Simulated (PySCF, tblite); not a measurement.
# CHClF₂: metal-cation adducts

What do calculations give for the metal-cation adducts of CHClF₂ (`FC(F)Cl`)?

Computed with tblite 0.8.0 and PySCF 2.14.0 and routines of our own; the level stands in each step. Atoms count from 0.

## 1. The starting structure

5 atoms, charge 0, multiplicity 1; geometry from: start built from the parent or by distance geometry.

## 2. Optimising the geometry with GFN2-xTB

The job: settings as JSON, then the geometry in Å.

```
{"job": {"kind": "relax", "xc": "GFN2-xTB", "basis": "xTB"}, "charge": 0, "multiplicity": 1}
F     -0.523400     1.154000    -0.549300
C     -0.122700     0.015500     0.039500
F     -0.700100    -1.103400    -0.491400
Cl     1.647500    -0.115700    -0.208600
H     -0.284000     0.055400     1.175400
```

The run is started by

```
$ OMP_NUM_THREADS=1 python redox_run.py task.json out
```

One launch serves the whole session: the jobs run in the order shown.

Standard output:

```text
step      E/eV     max force
  0    -453.03276    1.477
  1    -453.10169    0.925
  2    -453.14553    0.518
  3    -453.15194    0.241
  4    -453.15648    0.129
  5    -453.15683    0.072
  6    -453.15702    0.011
  7    -453.15703    0.009
```

Along the way:

| step | energy from step 0 (eV) | largest force (eV/Å) |
| --- | --- | --- |
| 0 | 0.0000 | 1.4766 |
| 1 | -0.0689 | 0.9254 |
| 2 | -0.1128 | 0.5177 |
| 3 | -0.1192 | 0.2414 |
| 4 | -0.1237 | 0.1291 |
| 5 | -0.1241 | 0.0717 |
| 6 | -0.1243 | 0.0110 |
| 7 | -0.1243 | 0.0090 |

Close pairs (by a distance rule), those that changed most:

| bond | before (Å) | after (Å) | change (Å) |
| --- | --- | --- | --- |
| C1–H4 | 1.148 | 1.100 | -0.048 |
| C1–F2 | 1.366 | 1.334 | -0.032 |
| C1–Cl3 | 1.792 | 1.778 | -0.014 |
| F0–C1 | 1.343 | 1.334 | -0.008 |

The next job starts from the end point, and lists it.

## 3. Infrared spectrum with GFN2-xTB

The job: settings as JSON, then the geometry in Å.

```
{"job": {"kind": "ir", "xc": "GFN2-xTB", "basis": "xTB"}, "charge": 0, "multiplicity": 1}
F     -0.552493     1.105201    -0.540212
C     -0.084715     0.008978     0.059927
F     -0.707640    -1.040418    -0.479856
Cl     1.667843    -0.122529    -0.210661
H     -0.305752     0.054473     1.136432
```

Standard output:

```text
mode    cm-1     km/mol
  1     321.4      0.77
  2     371.4     21.40
  3     530.1     14.13
  4     703.0     30.43
  5    1050.0    179.15
  6    1067.6    190.22
  7    1175.6     55.65
  8    1235.9     10.46
  9    2896.9      3.49
ZPE 55.937  H(298)-E 68.841  G(298)-E -15.778 kJ/mol  S 283.81 J/(mol K)
```

The strongest bands and the atoms that carry them (share of the mass-weighted mode):

| cm⁻¹ | km/mol | atoms |
| --- | --- | --- |
| 371 | 21.4 | Cl3 44 %, F0 27 %, F2 26 % |
| 530 | 14.1 | F2 36 %, F0 36 %, C1 21 % |
| 703 | 30.4 | C1 73 %, Cl3 15 % |
| 1050 | 179.2 | C1 58 %, F0 20 %, F2 20 % |
| 1068 | 190.2 | C1 60 %, F2 17 %, F0 17 % |
| 1176 | 55.6 | H4 89 % |
| 1236 | 10.5 | H4 88 % |
| 2897 | 3.5 | H4 93 % |

## 4. Geometry optimisation at PBE0-D3(BJ)/def2-SVP

The job: settings as JSON, then the geometry in Å.

```
{"job": {"xc": "PBE0", "basis": "def2-SVP", "d3": "d3bj", "grid": 1, "kind": "geom"}, "charge": 0, "multiplicity": 1}
F     -0.552493     1.105201    -0.540212
C     -0.084715     0.008978     0.059927
F     -0.707640    -1.040418    -0.479856
Cl     1.667843    -0.122529    -0.210661
H     -0.305752     0.054473     1.136432
```

Standard output:

```text
step   0  E = -697.87549460  max force = 0.009127
step   1  E = -697.87559860  max force = 0.008463
step   2  E = -697.87576333  max force = 0.002511
step   3  E = -697.87579066  max force = 0.001138
step   4  E = -697.87579330  max force = 0.000257
optimisation converged
```

It took 5.5 s on 1 thread of Arm Neoverse V1, shared host.

Step by step:

| step | energy from step 0 (eV) | largest force component (eV/Å) |
| --- | --- | --- |
| 0 | 0.0000 | 0.4693 |
| 1 | -0.0028 | 0.4352 |
| 2 | -0.0073 | 0.1291 |
| 3 | -0.0081 | 0.0585 |
| 4 | -0.0081 | 0.0132 |

Close pairs (by a distance rule), those that changed most:

| bond | before (Å) | after (Å) | change (Å) |
| --- | --- | --- | --- |
| C1–Cl3 | 1.778 | 1.769 | -0.009 |
| C1–F2 | 1.334 | 1.328 | -0.006 |
| F0–C1 | 1.334 | 1.329 | -0.006 |
| C1–H4 | 1.100 | 1.101 | +0.001 |

The end geometry stands in the next job.

| at the end point | value |
| --- | --- |
| point group (found at 0.08 Å tolerance) | Cs |
| rotational constants (GHz, main isotopes) | 10.344, 4.844, 3.510 |
| dipole moment (D) | 1.43 |

## 5. Harmonic vibrations (CHClF₂): PBE0-D3(BJ)/def2-SVP

The job: settings as JSON, then the geometry in Å.

```
{"job": {"xc": "PBE0", "basis": "def2-SVP", "d3": "d3bj", "grid": 2, "kind": "hessian"}, "charge": 0, "multiplicity": 1}
F     -0.920391     0.511716    -0.845907
C     -0.084492    -0.069454     0.008036
F      0.457207    -1.128857    -0.582174
Cl     1.188175     1.069480     0.469860
H     -0.625478    -0.378309     0.915915
```

Standard output:

```text
coarse grid: 5504 points
cycle   1  E = -697.6947509501  dE =  5.311e-01  |g| = 7.472e-01  |ddm| = 2.205e+00
cycle   2  E = -697.5766370033  dE =  1.181e-01  |g| = 1.123e+00  |ddm| = 1.241e+00
cycle   3  E = -697.8001364172  dE = -2.235e-01  |g| = 2.468e-02  |ddm| = 7.518e-01
cycle   4  E = -697.8002396651  dE = -1.032e-04  |g| = 1.117e-02  |ddm| = 3.380e-02
cycle   5  E = -697.8002643158  dE = -2.465e-05  |g| = 3.506e-03  |ddm| = 1.514e-02
cycle   6  E = -697.8002671054  dE = -2.790e-06  |g| = 7.581e-04  |ddm| = 4.102e-03
final grid: 51536 points
cycle   7  E = -697.8757740026  dE = -1.248e-05  |g| = 4.497e-03  |ddm| = 9.889e-03
cycle   8  E = -697.8757714589  dE =  2.544e-06  |g| = 6.100e-03  |ddm| = 7.237e-03
cycle   9  E = -697.8757777058  dE = -6.247e-06  |g| = 3.216e-04  |ddm| = 3.845e-03
cycle  10  E = -697.8757777297  dE = -2.391e-08  |g| = 6.103e-05  |ddm| = 4.889e-04
cycle  11  E = -697.8757777305  dE = -7.403e-10  |g| = 3.211e-05  |ddm| = 1.034e-04
cycle  12  E = -697.8757777307  dE = -2.362e-10  |g| = 3.851e-06  |ddm| = 3.233e-05
cycle  13  E = -697.8757777307  dE = -2.842e-12  |g| = 8.373e-07  |ddm| = 3.217e-06
converged SCF energy = -697.8757777307

mode    cm-1
  1     372.3
  2     419.9
  3     616.0
  4     821.5
  5    1174.7
  6    1210.4
  7    1328.1
  8    1399.5
  9    3144.4
ZPE 62.725  H(298)-E 75.013  G(298)-E -8.590 kJ/mol  S 280.41 J/(mol K)
```

Wall time 19 s (1 thread of Arm Neoverse V1, shared host); peak memory 0.89 GiB.

Zero-point energy 62.73 kJ/mol (xTB gave 55.94).

## 6. Single point (CHClF₂): wB97X-D3(BJ)/def2-TZVP

Geometry: PBE0-D3(BJ)/def2-SVP.

The job: settings as JSON, then the geometry in Å.

```
{"job": {"kind": "sp", "xc": "wB97X", "basis": "def2-TZVP", "d3": "d3bj", "grid": 2}, "charge": 0, "multiplicity": 1}
F     -0.920391     0.511716    -0.845907
C     -0.084492    -0.069454     0.008036
F      0.457207    -1.128857    -0.582174
Cl     1.188175     1.069480     0.469860
H     -0.625478    -0.378309     0.915915
```

Standard output:

```text
coarse grid: 5504 points
cycle   1  E = -698.5925825477  dE =  6.248e-01  |g| = 8.643e-01  |ddm| = 1.648e+00
cycle   2  E = -698.5837236658  dE =  8.859e-03  |g| = 1.001e+00  |ddm| = 8.364e-01
cycle   3  E = -698.7388683783  dE = -1.551e-01  |g| = 4.971e-02  |ddm| = 3.874e-01
cycle   4  E = -698.7393531947  dE = -4.848e-04  |g| = 2.703e-02  |ddm| = 4.475e-02
cycle   5  E = -698.7394996352  dE = -1.464e-04  |g| = 5.253e-03  |ddm| = 1.988e-02
cycle   6  E = -698.7395118133  dE = -1.218e-05  |g| = 1.114e-03  |ddm| = 7.492e-03
cycle   7  E = -698.7395128275  dE = -1.014e-06  |g| = 2.705e-04  |ddm| = 2.604e-03
final grid: 51536 points
cycle   8  E = -698.7403078291  dE = -4.701e-05  |g| = 7.071e-03  |ddm| = 1.757e-02
cycle   9  E = -698.7403089405  dE = -1.111e-06  |g| = 5.605e-03  |ddm| = 4.765e-03
cycle  10  E = -698.7403124800  dE = -3.540e-06  |g| = 9.154e-04  |ddm| = 2.226e-03
cycle  11  E = -698.7403125879  dE = -1.079e-07  |g| = 8.288e-05  |ddm| = 4.188e-04
cycle  12  E = -698.7403125895  dE = -1.594e-09  |g| = 2.777e-05  |ddm| = 7.608e-05
converged SCF energy = -698.7403125895
```

It took 2.7 s on 1 thread of Arm Neoverse V1, shared host.

## 7. Relaxing the molecule with GFN2-xTB

This step treats CHClF2K+, `FC(F)Cl.[K+]`.

The job: settings as JSON, then the geometry in Å.

```
{"job": {"kind": "relax", "xc": "GFN2-xTB", "basis": "xTB"}, "charge": 1, "multiplicity": 1}
F     -0.904100     0.505600    -0.851200
C     -0.095200    -0.060800    -0.015000
F      0.474700    -1.136500    -0.579000
Cl     1.185700     1.084100     0.449300
H     -0.628700    -0.382100     0.927300
K     -2.514500     1.828000    -2.646200
```

Standard output:

```text
step      E/eV     max force
  0    -448.47008    3.312
  1    -448.59314    0.489
  2    -448.60005    0.244
  3    -448.60652    0.183
  4    -448.60906    0.220
  5    -448.61244    0.209
  6    -448.61562    0.247
  7    -448.62162    0.423
  8    -448.63517    0.651
  9    -448.66460    0.953
 10    -448.69275    1.208
 11    -448.73108    1.003
 12    -448.77299    0.522
 13    -448.78340    0.601
 14    -448.80444    0.505
 15    -448.83396    0.778
 16    -448.86590    0.932
 17    -448.89660    0.802
 18    -448.91441    0.539
 19    -448.92133    0.521
 20    -448.93149    0.341
 21    -448.93968    0.341
 22    -448.95247    0.237
 23    -448.95794    0.252
 24    -448.96313    0.224
 25    -448.96602    0.171
 26    -448.96943    0.130
 27    -448.97170    0.180
 28    -448.97592    0.246
 29    -448.98460    0.316
 30    -448.99182    0.385
 31    -448.99598    0.355
 32    -449.00318    0.275
 33    -449.00560    0.092
 34    -449.00608    0.067
 35    -449.00623    0.075
 36    -449.00648    0.070
 37    -449.00672    0.050
 38    -449.00695    0.034
 39    -449.00704    0.024
 40    -449.00708    0.020
 41    -449.00711    0.014
 42    -449.00713    0.010
 43    -449.00714    0.014
 44    -449.00716    0.016
 45    -449.00718    0.020
 46    -449.00722    0.021
 47    -449.00729    0.025
 48    -449.00738    0.034
 49    -449.00750    0.040
 50    -449.00761    0.030
 51    -449.00766    0.015
 52    -449.00768    0.005
```

Relaxation path: (not every step is listed)

| step | energy from step 0 (eV) | largest force (eV/Å) |
| --- | --- | --- |
| 0 | 0.0000 | 3.3123 |
| 1 | -0.1231 | 0.4893 |
| 2 | -0.1300 | 0.2440 |
| 3 | -0.1364 | 0.1830 |
| 4 | -0.1390 | 0.2204 |
| 5 | -0.1424 | 0.2093 |
| 6 | -0.1455 | 0.2466 |
| 7 | -0.1515 | 0.4226 |
| 8 | -0.1651 | 0.6508 |
| 11 | -0.2610 | 1.0027 |
| 14 | -0.3344 | 0.5051 |
| 17 | -0.4265 | 0.8025 |
| 20 | -0.4614 | 0.3409 |
| 23 | -0.4879 | 0.2517 |
| 26 | -0.4993 | 0.1302 |
| 29 | -0.5145 | 0.3160 |
| 32 | -0.5331 | 0.2750 |
| 35 | -0.5362 | 0.0752 |
| 38 | -0.5369 | 0.0344 |
| 41 | -0.5370 | 0.0139 |
| 44 | -0.5371 | 0.0159 |
| 47 | -0.5372 | 0.0253 |
| 48 | -0.5373 | 0.0341 |
| 49 | -0.5374 | 0.0396 |
| 50 | -0.5375 | 0.0300 |
| 51 | -0.5376 | 0.0148 |
| 52 | -0.5376 | 0.0052 |

Close pairs (by a distance rule), those that changed most:

| bond | before (Å) | after (Å) | change (Å) |
| --- | --- | --- | --- |
| Cl3–K5 | 4.881 | 3.052 | -1.830 |
| F0–K5 | 2.750 | 3.434 | +0.683 |
| F0–C1 | 1.294 | 1.336 | +0.042 |
| C1–H4 | 1.130 | 1.099 | -0.030 |
| C1–Cl3 | 1.780 | 1.760 | -0.019 |
| C1–F2 | 1.342 | 1.336 | -0.005 |

The final coordinates are the input of the step that follows.

## 8. Harmonic vibrations with GFN2-xTB

The job: settings as JSON, then the geometry in Å.

```
{"job": {"kind": "ir", "xc": "GFN2-xTB", "basis": "xTB"}, "charge": 1, "multiplicity": 1}
F     -1.623937     0.022509     0.065686
C     -0.294646    -0.112006     0.079936
F      0.021289    -0.847544    -0.989884
Cl     0.422956     1.482995    -0.118557
H      0.043745    -0.595988     1.007209
K     -1.051612     1.888284    -2.759278
```

Standard output:

```text
mode    cm-1     km/mol
  1      48.0      7.90
  2      56.4      9.00
  3      88.3      9.03
  4     338.2      1.64
  5     379.8     29.92
  6     534.1     14.68
  7     704.5     32.21
  8    1045.5    174.13
  9    1045.6    203.28
 10    1139.3     29.70
 11    1190.8      6.93
 12    2891.1      3.56
ZPE 56.592  H(298)-E 75.785  G(298)-E -26.786 kJ/mol  S 344.02 J/(mol K)
```

The strongest bands and the atoms that carry them (share of the mass-weighted mode):

| cm⁻¹ | km/mol | atoms |
| --- | --- | --- |
| 56 | 9.0 | K5 31 %, F0 22 %, Cl3 22 %, F2 21 % |
| 88 | 9.0 | K5 58 %, Cl3 38 % |
| 380 | 29.9 | Cl3 45 %, F2 27 %, F0 26 % |
| 534 | 14.7 | F0 36 %, F2 36 %, C1 20 % |
| 704 | 32.2 | C1 73 %, Cl3 13 % |
| 1046 | 174.1 | C1 58 %, F2 34 % |
| 1046 | 203.3 | C1 57 %, F0 33 % |
| 1139 | 29.7 | H4 88 % |

## 9. Optimising the geometry at PBE0-D3(BJ)/def2-SVP

This step treats CHClF2K+, `FC(F)Cl.[K+]`.

Settings changed since step 8:

```diff
@@ -1,2 +1,2 @@
-{"job": {"kind": "ir", "xc": "GFN2-xTB", "basis": "xTB"}, "charge": 1, "multiplicity": 1}
+{"job": {"xc": "PBE0", "basis": "def2-SVP", "d3": "d3bj", "grid": 1, "kind": "geom"}, "charge": 1, "multiplicity": 1}
 F     -1.623937     0.022509     0.065686
```

Standard output:

```text
step   0  E = -1297.39712642  max force = 0.013339
step   1  E = -1297.39905063  max force = 0.007772
step   2  E = -1297.39966041  max force = 0.009350
step   3  E = -1297.39961528  max force = 0.009895
step   4  E = -1297.39993571  max force = 0.007460
step   5  E = -1297.40005191  max force = 0.004656
step   6  E = -1297.40019505  max force = 0.001354
step   7  E = -1297.40012036  max force = 0.001773
step   8  E = -1297.40020295  max force = 0.000813
step   9  E = -1297.40016154  max force = 0.001029
step  10  E = -1297.40015908  max force = 0.000421
step  11  E = -1297.40015914  max force = 0.000204
optimisation converged
```

It took 32 s on 1 thread of Arm Neoverse V1, shared host.

Step by step: (the energy doesn't fall at every step)

| step | energy from step 0 (eV) | largest force component (eV/Å) |
| --- | --- | --- |
| 0 | 0.0000 | 0.6859 |
| 1 | -0.0524 | 0.3997 |
| 2 | -0.0690 | 0.4808 |
| 3 | -0.0677 | 0.5088 |
| 4 | -0.0764 | 0.3836 |
| 5 | -0.0796 | 0.2394 |
| 6 | -0.0835 | 0.0696 |
| 7 | -0.0815 | 0.0912 |
| 8 | -0.0837 | 0.0418 |
| 9 | -0.0826 | 0.0529 |
| 10 | -0.0825 | 0.0216 |
| 11 | -0.0825 | 0.0105 |

Close pairs (by a distance rule), those that changed most:

| bond | before (Å) | after (Å) | change (Å) |
| --- | --- | --- | --- |
| F2–K5 | 3.430 | 2.825 | -0.606 |
| Cl3–K5 | 3.052 | 3.509 | +0.457 |
| F0–K5 | 3.434 | 3.019 | -0.415 |
| C1–K5 | 3.555 | 3.283 | -0.272 |
| C1–F2 | 1.336 | 1.348 | +0.012 |
| F0–C1 | 1.336 | 1.339 | +0.003 |
| C1–H4 | 1.099 | 1.099 | -0.001 |
| C1–Cl3 | 1.760 | 1.760 | -0.000 |

The end geometry stands in the next job.

| at the end point | value |
| --- | --- |
| point group (found at 0.08 Å tolerance) | C1 |
| rotational constants (GHz, main isotopes) | 3.872, 1.706, 1.486 |

## 10. Harmonic vibrations (CHClF2K+): PBE0-D3(BJ)/def2-SVP

The job: settings as JSON, then the geometry in Å.

```
{"job": {"xc": "PBE0", "basis": "def2-SVP", "d3": "d3bj", "grid": 2, "kind": "hessian"}, "charge": 1, "multiplicity": 1}
F     -1.523518     0.043207     0.102739
C     -0.201273    -0.107935    -0.044550
F      0.006216    -0.347537    -1.354575
Cl     0.602090     1.399492     0.379385
H      0.173311    -0.941146     0.565967
K     -1.550499     1.781965    -2.364756
```

Standard output:

```text
coarse grid: 7920 points
cycle   1  E = -1297.2282703825  dE =  7.062e-01  |g| = 7.271e-01  |ddm| = 2.442e+00
cycle   2  E = -1297.1124495356  dE =  1.158e-01  |g| = 1.101e+00  |ddm| = 1.223e+00
cycle   3  E = -1297.3312032758  dE = -2.188e-01  |g| = 2.369e-02  |ddm| = 7.464e-01
cycle   4  E = -1297.3312766196  dE = -7.334e-05  |g| = 1.338e-02  |ddm| = 2.768e-02
cycle   5  E = -1297.3313077095  dE = -3.109e-05  |g| = 4.153e-03  |ddm| = 1.488e-02
cycle   6  E = -1297.3313117379  dE = -4.028e-06  |g| = 5.917e-04  |ddm| = 4.762e-03
final grid: 64216 points
cycle   7  E = -1297.3999311960  dE = -4.013e-05  |g| = 5.365e-03  |ddm| = 1.370e-02
cycle   8  E = -1297.3999274073  dE =  3.789e-06  |g| = 7.303e-03  |ddm| = 8.350e-03
cycle   9  E = -1297.3999364379  dE = -9.031e-06  |g| = 3.666e-04  |ddm| = 4.571e-03
cycle  10  E = -1297.3999364664  dE = -2.846e-08  |g| = 8.466e-05  |ddm| = 5.483e-04
cycle  11  E = -1297.3999364680  dE = -1.602e-09  |g| = 3.296e-05  |ddm| = 1.427e-04
cycle  12  E = -1297.3999364682  dE = -2.569e-10  |g| = 8.774e-06  |ddm| = 4.058e-05
cycle  13  E = -1297.3999364682  dE = -1.137e-11  |g| = 9.936e-07  |ddm| = 8.094e-06
converged SCF energy = -1297.3999364682

mode    cm-1
  1      27.6
  2      49.7
  3     114.0
  4     379.3
  5     432.7
  6     622.5
  7     823.8
  8    1123.7
  9    1150.3
 10    1313.1
 11    1359.2
 12    3196.8
ZPE 63.358  H(298)-E 81.984  G(298)-E -19.976 kJ/mol  S 341.98 J/(mol K)
```

It took 57 s on 1 thread of Arm Neoverse V1, shared host; peak memory 1.3 GiB.

Zero-point energy 63.36 kJ/mol (xTB gave 56.59).

## 11. Single point (CHClF2K+): wB97X-D3(BJ)/def2-TZVP

Geometry: PBE0-D3(BJ)/def2-SVP.

The job: settings as JSON, then the geometry in Å.

```
{"job": {"kind": "sp", "xc": "wB97X", "basis": "def2-TZVP", "d3": "d3bj", "grid": 2}, "charge": 1, "multiplicity": 1}
F     -1.523518     0.043207     0.102739
C     -0.201273    -0.107935    -0.044550
F      0.006216    -0.347537    -1.354575
Cl     0.602090     1.399492     0.379385
H      0.173311    -0.941146     0.565967
K     -1.550499     1.781965    -2.364756
```

Standard output:

```text
coarse grid: 7920 points
cycle   1  E = -1298.3546184546  dE =  8.020e-01  |g| = 8.680e-01  |ddm| = 1.809e+00
cycle   2  E = -1298.3486465910  dE =  5.972e-03  |g| = 1.005e+00  |ddm| = 8.668e-01
cycle   3  E = -1298.5071708558  dE = -1.585e-01  |g| = 5.369e-02  |ddm| = 4.014e-01
cycle   4  E = -1298.5077325508  dE = -5.617e-04  |g| = 2.943e-02  |ddm| = 4.917e-02
cycle   5  E = -1298.5079031988  dE = -1.706e-04  |g| = 5.881e-03  |ddm| = 2.179e-02
cycle   6  E = -1298.5079164224  dE = -1.322e-05  |g| = 1.362e-03  |ddm| = 7.661e-03
cycle   7  E = -1298.5079177141  dE = -1.292e-06  |g| = 3.400e-04  |ddm| = 2.895e-03
final grid: 64216 points
cycle   8  E = -1298.5072346167  dE = -9.278e-05  |g| = 6.819e-03  |ddm| = 2.064e-02
cycle   9  E = -1298.5072363273  dE = -1.711e-06  |g| = 5.056e-03  |ddm| = 4.504e-03
cycle  10  E = -1298.5072391579  dE = -2.831e-06  |g| = 9.964e-04  |ddm| = 2.075e-03
cycle  11  E = -1298.5072392909  dE = -1.329e-07  |g| = 1.587e-04  |ddm| = 4.775e-04
cycle  12  E = -1298.5072392967  dE = -5.808e-09  |g| = 3.578e-05  |ddm| = 1.352e-04
converged SCF energy = -1298.5072392967
```

Run time: 5.7 s. Hardware: 1 thread of Arm Neoverse V1, shared host; peak memory 0.67 GiB.

## 12. Single point (K+): wB97X-D3(BJ)/def2-TZVP

Geometry: atom.

The job: settings as JSON, then the geometry in Å.

```
{"job": {"kind": "sp", "xc": "wB97X", "basis": "def2-TZVP", "d3": "d3bj", "grid": 2}, "charge": 1, "multiplicity": 1}
K      0.000000     0.000000     0.000000
```

Standard output:

```text
coarse grid: 2416 points
cycle   1  E = -599.7482889176  dE =  9.235e-02  |g| = 3.675e-02  |ddm| = 8.353e-01
cycle   2  E = -599.7486836655  dE = -3.947e-04  |g| = 1.266e-02  |ddm| = 5.619e-02
cycle   3  E = -599.7487132163  dE = -2.955e-05  |g| = 1.050e-03  |ddm| = 1.545e-02
cycle   4  E = -599.7487137331  dE = -5.168e-07  |g| = 4.420e-05  |ddm| = 1.834e-03
final grid: 12680 points
cycle   5  E = -599.7464541840  dE = -2.445e-07  |g| = 2.895e-04  |ddm| = 1.573e-03
cycle   6  E = -599.7464541981  dE = -1.413e-08  |g| = 8.879e-05  |ddm| = 4.392e-04
cycle   7  E = -599.7464541996  dE = -1.453e-09  |g| = 9.174e-07  |ddm| = 1.038e-04
converged SCF energy = -599.7464541996
```

It took 0.13 s on 1 thread of Arm Neoverse V1, shared host.

## 13. Optimising the geometry with GFN2-xTB

This step treats CHClF2Li+, `FC(F)Cl.[Li+]`.

The job: settings as JSON, then the geometry in Å.

```
{"job": {"kind": "relax", "xc": "GFN2-xTB", "basis": "xTB"}, "charge": 1, "multiplicity": 1}
F     -0.904100     0.505600    -0.851200
C     -0.095200    -0.060800    -0.015000
F      0.474700    -1.136500    -0.579000
Cl     1.185700     1.084100     0.449300
H     -0.628700    -0.382100     0.927300
Li    -2.057800     1.447800    -2.129500
```

Standard output:

```text
step      E/eV     max force
  0    -449.54506    4.261
  1    -449.78044    0.853
  2    -449.80324    0.431
  3    -449.82066    0.413
  4    -449.82766    0.380
  5    -449.83584    0.390
  6    -449.84511    0.431
  7    -449.85552    0.326
  8    -449.86329    0.140
  9    -449.86440    0.107
 10    -449.86576    0.109
 11    -449.86820    0.118
 12    -449.87097    0.175
 13    -449.87456    0.217
 14    -449.87994    0.254
 15    -449.89051    0.401
 16    -449.90997    0.543
 17    -449.93220    0.597
 18    -449.93941    1.101
 19    -449.96413    0.670
 20    -449.97329    0.300
 21    -449.99277    0.318
 22    -450.01906    0.418
 23    -450.04654    0.493
 24    -450.04854    0.560
 25    -450.06044    0.410
 26    -450.06734    0.243
 27    -450.07195    0.207
 28    -450.07508    0.129
 29    -450.07641    0.097
 30    -450.07707    0.083
 31    -450.07820    0.083
 32    -450.07980    0.105
 33    -450.08206    0.130
 34    -450.08549    0.252
 35    -450.08821    0.402
 36    -450.09305    0.351
 37    -450.10223    0.230
 38    -450.10563    0.180
 39    -450.10762    0.164
 40    -450.10878    0.095
 41    -450.10941    0.067
 42    -450.11017    0.084
 43    -450.11135    0.155
 44    -450.11325    0.207
 45    -450.11516    0.180
 46    -450.11678    0.124
 47    -450.11779    0.080
 48    -450.11814    0.063
 49    -450.11828    0.028
 50    -450.11831    0.014
 51    -450.11832    0.012
 52    -450.11833    0.014
 53    -450.11834    0.011
 54    -450.11834    0.005
```

Along the way: (not every step is listed)

| step | energy from step 0 (eV) | largest force (eV/Å) |
| --- | --- | --- |
| 0 | 0.0000 | 4.2605 |
| 1 | -0.2354 | 0.8529 |
| 2 | -0.2582 | 0.4314 |
| 3 | -0.2756 | 0.4129 |
| 4 | -0.2826 | 0.3803 |
| 5 | -0.2908 | 0.3900 |
| 6 | -0.3000 | 0.4310 |
| 7 | -0.3105 | 0.3264 |
| 8 | -0.3182 | 0.1400 |
| 12 | -0.3259 | 0.1746 |
| 16 | -0.3649 | 0.5430 |
| 20 | -0.4282 | 0.2998 |
| 24 | -0.5035 | 0.5601 |
| 28 | -0.5300 | 0.1294 |
| 32 | -0.5347 | 0.1052 |
| 36 | -0.5480 | 0.3512 |
| 40 | -0.5637 | 0.0952 |
| 44 | -0.5682 | 0.2075 |
| 48 | -0.5731 | 0.0631 |
| 49 | -0.5732 | 0.0279 |
| 50 | -0.5733 | 0.0143 |
| 51 | -0.5733 | 0.0122 |
| 52 | -0.5733 | 0.0141 |
| 53 | -0.5733 | 0.0107 |
| 54 | -0.5733 | 0.0046 |

Close pairs (by a distance rule), those that changed most:

| bond | before (Å) | after (Å) | change (Å) |
| --- | --- | --- | --- |
| F2–Li5 | 3.937 | 1.894 | -2.042 |
| Cl3–Li5 | 4.160 | 2.368 | -1.792 |
| F0–Li5 | 1.963 | 2.834 | +0.871 |
| C1–Li5 | 3.256 | 2.483 | -0.772 |
| C1–Cl3 | 1.780 | 1.747 | -0.033 |
| C1–F2 | 1.342 | 1.373 | +0.032 |
| C1–H4 | 1.130 | 1.101 | -0.029 |
| F0–C1 | 1.294 | 1.321 | +0.027 |

The final coordinates are the input of the step that follows.

(Continued in part 2 of 4.)
